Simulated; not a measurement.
Enthalpy of formation (eV/atom) of solids drawn from the class of intermetallic compounds, at two levels: PBE (PAW), and B3LYP (VWN-RPA form) (plane waves, PAW).

```json
[
 {"solid": "L1₂ (Cu3Au-type) Al3Sc", "PBE": "-0.454", "B3LYP (VWN-RPA form)": "-0.532", "shift (eV/atom)": "-0.078"},
 {"solid": "antifluorite Mg2Sn", "PBE": "-0.205", "B3LYP (VWN-RPA form)": "-0.398", "shift (eV/atom)": "-0.193"},
 {"solid": "L1₂ (Cu3Au-type) Ni3Al", "PBE": "-0.429", "B3LYP (VWN-RPA form)": "-0.491", "shift (eV/atom)": "-0.062"},
 {"solid": "fluorite PtAl2", "PBE": "-0.883", "B3LYP (VWN-RPA form)": "-1.181", "shift (eV/atom)": "-0.298"},
 {"solid": "L1₂ (Cu3Au-type) Ni3Fe", "PBE": "-0.089", "B3LYP (VWN-RPA form)": "-0.201", "shift (eV/atom)": "-0.112"},
 {"solid": "L1₀ (CuAu-type) FePt", "PBE": "-0.229", "B3LYP (VWN-RPA form)": "-0.489", "shift (eV/atom)": "-0.260"},
 {"solid": "antifluorite Mg2Ge", "PBE": "-0.276", "B3LYP (VWN-RPA form)": "-0.412", "shift (eV/atom)": "-0.136"},
 {"solid": "CsCl-type PdIn", "PBE": "-0.486", "B3LYP (VWN-RPA form)": "-0.594", "shift (eV/atom)": "-0.108"}
]
```

The shifts run from -0.298 eV/atom to -0.062 eV/atom, with a median of -0.124 eV/atom.

Of 8 rows, B3LYP (VWN-RPA form) is the larger in 0 and the smaller in 8.

The B3LYP runs are without spin polarisation for L1₂ (Cu3Au-type) Al3Sc, antifluorite Mg2Sn, fluorite PtAl2, antifluorite Mg2Ge and CsCl-type PdIn. Meta-GGAs and exact exchange favour moments, which can bear on L1₂ (Cu3Au-type) Ni3Al, L1₂ (Cu3Au-type) Ni3Fe, L1₀ (CuAu-type) FePt.

Density-functional runs with spin start from parallel moments for L1₂ (Cu3Au-type) Ni3Al, parallel moments for L1₂ (Cu3Au-type) Ni3Fe, parallel moments for L1₀ (CuAu-type) FePt.

Spin–orbit coupling is left out, also for the solids with elements from indium on (antifluorite Mg2Sn, fluorite PtAl2, L1₀ (CuAu-type) FePt, CsCl-type PdIn); its size isn't shown.

B3LYP was made for molecules: its LYP correlation misses the uniform electron gas limit, and it tends to bind metals too weakly. The elemental metals used as references are hit too, so the shifts aren't to be read as improvements on PBE. Exact exchange on metals is also sensitive to the k mesh. Formation is from the elements' reference phases, gases as molecules.

The solid named is at each level's own relaxed cell; a reference phase can be a single point on another level's cell. The program's density-functional and Hartree–Fock values are scalar-relativistic unless marked +SOC, with PAW data made under PBE.
